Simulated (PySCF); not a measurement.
# CPO− (SMILES [O-]C#P): BCCD(T)/STO-3G

Aim: the energy change on altering one bond length of CPO− at BCCD(T)/STO-3G, from 2 runs. The job is set up through a Python script.

The results are computed with PySCF 2.14.0.

7 further runs of the same task are left out: 7 set aside as unsound or not needed.

## (1) The system as given

The species is CPO− (3 atoms), meant as a singlet with charge -1. As SMILES, `[O-]C#P`. Geometry: relaxed at GFN2-xTB.

Bond lengths: O1–C2 1.191 Å, C2–P3 1.580 Å. Angles: O1–C2–P3 179.9°.

## (2) The energy at BCCD(T)/STO-3G

The input, input.py:

```python
# [O-]C#P
from pyscf import gto, cc
from pyscf.cc.bccd import bccd_kernel_

mol = gto.M(
    atom='''
O      1.468771     1.753023     1.000213
C      0.144583     0.171209     0.098568
P     -1.613354    -1.924214    -1.098781
''',
    unit='bohr',
    basis='sto-3g',
    charge=-1,
    max_memory=1860,
    verbose=4,
)

mf = mol.RHF()
mf.conv_tol = 1e-10
mf.kernel()
if not mf.converged:
    mf = mf.newton().run(mf.mo_coeff, mf.mo_occ)

mycc = cc.CCSD(mf, frozen=7).run()
mycc = bccd_kernel_(mycc, diis=True)
e_t = mycc.ccsd_t()
energy = mycc.e_tot + e_t
print(f'total energy: {energy:.8f} hartree')
```

Run with:

```sh
$ OMP_NUM_THREADS=1 python input.py
```

The log of the run:

```text
PySCF version 2.14.0

[INPUT] num. atoms = 3
[INPUT] num. electrons = 30
[INPUT] charge = -1
[INPUT] spin (= nelec alpha-beta = 2S) = 0
[INPUT] symmetry False subgroup None
[INPUT] Mole.unit = bohr
[INPUT] Symbol           X                Y                Z      unit          X                Y                Z       unit  Magmom
[INPUT]  1 O      0.777240141260   0.927659821819   0.529289925666 AA    1.468771000000   1.753023000000   1.000213000000 Bohr   0.0
[INPUT]  2 C      0.076510028686   0.090599901104   0.052159939326 AA    0.144583000000   0.171209000000   0.098568000000 Bohr   0.0
[INPUT]  3 P     -0.853750169947  -1.018250197733  -0.581449864992 AA   -1.613354000000  -1.924214000000  -1.098781000000 Bohr   0.0

nuclear repulsion = 74.3769828643983
number of shells = 11
number of NR pGTOs = 57
number of NR cGTOs = 19
basis = sto-3g
ecp = {}

******** <class 'pyscf.scf.hf.RHF'> ********
method = RHF
initial guess = minao
damping factor = 0
level_shift factor = 0
DIIS = <class 'pyscf.scf.diis.CDIIS'>
diis_start_cycle = 1
diis_space = 8
diis_damp = 0
SCF conv_tol = 1e-10
SCF conv_tol_grad = None
SCF max_cycles = 50
direct_scf = True
direct_scf_tol = 1e-13
Set gradient conv threshold to 1e-05
Initial guess from minao.
init E= -448.341830994093
  HOMO = -0.160102589992482  LUMO = 0.189546125242434  gap/eV = 9.51443
cycle= 1 E= -447.853552809923  delta_E= 0.488  |g|= 0.485  |ddm|= 2.93
  HOMO = 0.147802218411927  LUMO = 0.623124932914878  gap/eV = 12.93419
cycle= 2 E= -447.897852954481  delta_E= -0.0443  |g|= 0.287  |ddm|= 0.852
  HOMO = 0.147651940050914  LUMO = 0.663132878033703  gap/eV = 14.02695
cycle= 3 E= -447.921002324372  delta_E= -0.0231  |g|= 0.0176  |ddm|= 0.341
  HOMO = 0.147761686286629  LUMO = 0.663199348220751  gap/eV = 14.02577
cycle= 4 E= -447.921107761576  delta_E= -0.000105  |g|= 0.00472  |ddm|= 0.0365
  HOMO = 0.147606963474704  LUMO = 0.663677905508664  gap/eV = 14.04301
cycle= 5 E= -447.921115501745  delta_E= -7.74e-06  |g|= 0.00164  |ddm|= 0.0101
  HOMO = 0.147660531175196  LUMO = 0.663416669150743  gap/eV = 14.03444
cycle= 6 E= -447.921116532429  delta_E= -1.03e-06  |g|= 5.67e-05  |ddm|= 0.00262
  HOMO = 0.147661227739011  LUMO = 0.663425965691044  gap/eV = 14.03467
cycle= 7 E= -447.921116533797  delta_E= -1.37e-09  |g|= 1.27e-05  |ddm|= 0.000133
  HOMO = 0.147661594973068  LUMO = 0.66342419366349  gap/eV = 14.03462
cycle= 8 E= -447.921116533888  delta_E= -9.12e-11  |g|= 3.74e-06  |ddm|= 3.42e-05
  HOMO = 0.14766183029982  LUMO = 0.663424459141166  gap/eV = 14.03462
Extra cycle  E= -447.921116533893  delta_E= -5e-12  |g|= 1.66e-06  |ddm|= 7.18e-06
converged SCF energy = -447.921116533893

******** <class 'pyscf.cc.ccsd.CCSD'> ********
CC2 = 0
CCSD nocc = 8, nmo = 12
frozen orbitals 7
max_cycle = 50
direct = 0
conv_tol = 1e-07
conv_tol_normt = 1e-05
diis_space = 6
diis_start_cycle = 0
diis_start_energy_diff = 1e+09
Init t2, MP2 energy = -448.110494359679  E_corr(MP2) -0.189377825785567
Init E_corr(CCSD) = -0.189377825787293
cycle = 1  E_corr(CCSD) = -0.16428130098886  dE = 0.0250965248  norm(t1,t2) = 0.0871048
cycle = 2  E_corr(CCSD) = -0.180772923882571  dE = -0.0164916229  norm(t1,t2) = 0.0349301
cycle = 3  E_corr(CCSD) = -0.177504723146548  dE = 0.00326820074  norm(t1,t2) = 0.0136459
cycle = 4  E_corr(CCSD) = -0.178803836594208  dE = -0.00129911345  norm(t1,t2) = 0.00482323
cycle = 5  E_corr(CCSD) = -0.179014783250483  dE = -0.000210946656  norm(t1,t2) = 0.00148015
cycle = 6  E_corr(CCSD) = -0.179031495730479  dE = -1.671248e-05  norm(t1,t2) = 0.000514397
cycle = 7  E_corr(CCSD) = -0.179028724102379  dE = 2.7716281e-06  norm(t1,t2) = 7.33375e-05
cycle = 8  E_corr(CCSD) = -0.17903058745881  dE = -1.86335643e-06  norm(t1,t2) = 2.55903e-05
cycle = 9  E_corr(CCSD) = -0.179030893676262  dE = -3.06217452e-07  norm(t1,t2) = 8.61563e-06
cycle = 10  E_corr(CCSD) = -0.179030496478302  dE = 3.9719796e-07  norm(t1,t2) = 2.48964e-06
cycle = 11  E_corr(CCSD) = -0.179030560373792  dE = -6.38954892e-08  norm(t1,t2) = 7.96875e-07
CCSD converged
E(CCSD) = -448.1001470942672  E_corr = -0.1790305603737916
BCCD loop starts.

******** <class 'pyscf.cc.ccsd.CCSD'> ********
CC2 = 0
CCSD nocc = 8, nmo = 12
frozen orbitals 7
max_cycle = 50
direct = 0
conv_tol = 1e-07
conv_tol_normt = 1e-05
diis_space = 6
diis_start_cycle = 0
diis_start_energy_diff = 1e+09
Init E_corr(CCSD) = -0.176435946368545
cycle = 1  E_corr(CCSD) = -0.193758363958907  dE = -0.0173224176  norm(t1,t2) = 0.07973
cycle = 2  E_corr(CCSD) = -0.184438843329971  dE = 0.00931952063  norm(t1,t2) = 0.019307
cycle = 3  E_corr(CCSD) = -0.18715411358987  dE = -0.00271527026  norm(t1,t2) = 0.0105268
cycle = 4  E_corr(CCSD) = -0.187032253589162  dE = 0.000121860001  norm(t1,t2) = 0.00305174
cycle = 5  E_corr(CCSD) = -0.186941018161814  dE = 9.12354273e-05  norm(t1,t2) = 0.000948543
cycle = 6  E_corr(CCSD) = -0.186915831086438  dE = 2.51870754e-05  norm(t1,t2) = 0.000254706
cycle = 7  E_corr(CCSD) = -0.186906510585402  dE = 9.32050104e-06  norm(t1,t2) = 7.16158e-05
cycle = 8  E_corr(CCSD) = -0.186905893585642  dE = 6.1699976e-07  norm(t1,t2) = 1.8149e-05
cycle = 9  E_corr(CCSD) = -0.186905255566187  dE = 6.38019454e-07  norm(t1,t2) = 6.56275e-06
cycle = 10  E_corr(CCSD) = -0.186905385982553  dE = -1.30416366e-07  norm(t1,t2) = 1.83215e-06
cycle = 11  E_corr(CCSD) = -0.18690533229358  dE = 5.36889734e-08  norm(t1,t2) = 4.37444e-07
CCSD converged
E(CCSD) = -448.0980791538897  E_corr = -0.1869053322935798
BCC iter:    0  E:    -448.098079153890  dE:    2.068e-03  |t1|:    1.528e-02

******** <class 'pyscf.cc.ccsd.CCSD'> ********
CC2 = 0
CCSD nocc = 8, nmo = 12
frozen orbitals 7
max_cycle = 50
direct = 0
conv_tol = 1e-07
conv_tol_normt = 1e-05
diis_space = 6
diis_start_cycle = 0
diis_start_energy_diff = 1e+09
Init E_corr(CCSD) = -0.185276860421876
cycle = 1  E_corr(CCSD) = -0.183259533807937  dE = 0.00201732661  norm(t1,t2) = 0.0179142
cycle = 2  E_corr(CCSD) = -0.184725309730398  dE = -0.00146577592  norm(t1,t2) = 0.00318577
cycle = 3  E_corr(CCSD) = -0.184284628144094  dE = 0.000440681586  norm(t1,t2) = 0.00127538
cycle = 4  E_corr(CCSD) = -0.18430586995735  dE = -2.12418133e-05  norm(t1,t2) = 0.000156318
cycle = 5  E_corr(CCSD) = -0.184303160187913  dE = 2.70976944e-06  norm(t1,t2) = 7.71569e-05
cycle = 6  E_corr(CCSD) = -0.18430478062235  dE = -1.62043444e-06  norm(t1,t2) = 2.28203e-05
cycle = 7  E_corr(CCSD) = -0.184305719213146  dE = -9.38590795e-07  norm(t1,t2) = 7.18091e-06
cycle = 8  E_corr(CCSD) = -0.184305867831684  dE = -1.48618539e-07  norm(t1,t2) = 2.20808e-06
cycle = 9  E_corr(CCSD) = -0.18430586417254  dE = 3.65914471e-09  norm(t1,t2) = 6.38283e-07
CCSD converged
E(CCSD) = -448.098493663915  E_corr = -0.1843058641725397
BCC iter:    1  E:    -448.098493663915  dE:   -4.145e-04  |t1|:    1.697e-03

******** <class 'pyscf.cc.ccsd.CCSD'> ********
CC2 = 0
CCSD nocc = 8, nmo = 12
frozen orbitals 7
max_cycle = 50
direct = 0
conv_tol = 1e-07
conv_tol_normt = 1e-05
diis_space = 6
diis_start_cycle = 0
diis_start_energy_diff = 1e+09
Init E_corr(CCSD) = -0.184385276790208
cycle = 1  E_corr(CCSD) = -0.184566969536508  dE = -0.000181692746  norm(t1,t2) = 0.00196102
cycle = 2  E_corr(CCSD) = -0.184454141247639  dE = 0.000112828289  norm(t1,t2) = 0.000434957
cycle = 3  E_corr(CCSD) = -0.18448261522414  dE = -2.84739765e-05  norm(t1,t2) = 0.000192863
cycle = 4  E_corr(CCSD) = -0.184486021100066  dE = -3.40587593e-06  norm(t1,t2) = 2.11109e-05
cycle = 5  E_corr(CCSD) = -0.18448389773406  dE = 2.12336601e-06  norm(t1,t2) = 1.15674e-05
cycle = 6  E_corr(CCSD) = -0.184483806362555  dE = 9.13715051e-08  norm(t1,t2) = 2.70307e-06
CCSD converged
E(CCSD) = -448.0984570925505  E_corr = -0.1844838063625552
BCC iter:    2  E:    -448.098457092551  dE:    3.657e-05  |t1|:    1.981e-04

******** <class 'pyscf.cc.ccsd.CCSD'> ********
CC2 = 0
CCSD nocc = 8, nmo = 12
frozen orbitals 7
max_cycle = 50
direct = 0
conv_tol = 1e-07
conv_tol_normt = 1e-05
diis_space = 6
diis_start_cycle = 0
diis_start_energy_diff = 1e+09
Init E_corr(CCSD) = -0.184486617437976
cycle = 1  E_corr(CCSD) = -0.184494276841129  dE = -7.65940315e-06  norm(t1,t2) = 0.00023146
cycle = 2  E_corr(CCSD) = -0.184486539399434  dE = 7.73744169e-06  norm(t1,t2) = 7.94645e-05
cycle = 3  E_corr(CCSD) = -0.184489603241959  dE = -3.06384252e-06  norm(t1,t2) = 5.147e-05
cycle = 4  E_corr(CCSD) = -0.184489263386568  dE = 3.3985539e-07  norm(t1,t2) = 5.6161e-06
cycle = 5  E_corr(CCSD) = -0.184489596172724  dE = -3.32786155e-07  norm(t1,t2) = 1.4997e-06
cycle = 6  E_corr(CCSD) = -0.184489581678138  dE = 1.44945856e-08  norm(t1,t2) = 4.59365e-07
CCSD converged
E(CCSD) = -448.0984561574998  E_corr = -0.184489581678138
BCC iter:    3  E:    -448.098456157500  dE:    9.351e-07  |t1|:    9.950e-07
CCSD(T) correction = -0.0194286905541778
total energy: -448.11788485 hartree
```

Wall time 1.2 s (1 thread of Intel Xeon Platinum 8375C at 2.90GHz (Ice Lake), shared host); peak memory 0.12 GiB.

(Continued in part 2 of 2.)
